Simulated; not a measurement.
## Zinc-blende InAs: work function of the (110) face (one termination) by level of theory

No measured value is used here.

| level (code) | value (eV) |
|---|---|
| PBE | 4.67 |
| PBEsol | 4.65 |
| r²SCAN | … |

### Question
What belongs in the gaps?

### Answer

- r²SCAN, value (eV): 4.72

Computed faces are unreconstructed, on undoped slabs eight atomic layers thick. A semiconductor's work function depends on where the Fermi level lies in the gap, and so on doping, and confinement in so thin a slab also shifts the band edges, so small differences between levels needn't carry over to a real crystal. Each level is taken at its own relaxed cell. The program's density-functional and Hartree–Fock values are scalar-relativistic unless marked +SOC, with PAW data made under PBE.
